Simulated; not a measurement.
The input, for the program:

```yaml
crystal:
  periodic: [false, false, false]
  atoms:
    - {symbol: Si, position_ang: [0.000000, -0.071477, 0.000000]}
    - {symbol: H, position_ang: [0.000000, 0.995827, -1.090012]}
    - {symbol: H, position_ang: [0.000000, 0.995827, 1.090012]}
basis:
  gaussian: {orbitals: def2-TZVP, fitting: {mean_field: def2-universal-jkfit}}
magnetization: {spin_polarized: false, initial_magnetization: 1}
correlation: {method: ccsd, electrons: all}
output: {forces: true}
```

```sh
$ dft run in.yaml --threads 1 --pin off --events-out ev --progress --plain --max-ram 2393MiB
```

**Question.** What does the program do with this input?

**Answer.** Refused. The input was made wrong on purpose (multiplicity of wrong parity), so the run isn't a sound calculation of what was asked.
```
Error: a molecule whose nuclei and cores have a total charge of 16 cannot have a net charge of 0 together with 1 unpaired electrons
```

The CCSD/def2-TZVP run behind this (3 atoms in its input) lasted 0.03 s of wall time on one thread of Arm Neoverse V1. The host was shared, so the time is rough. The program was a development build.
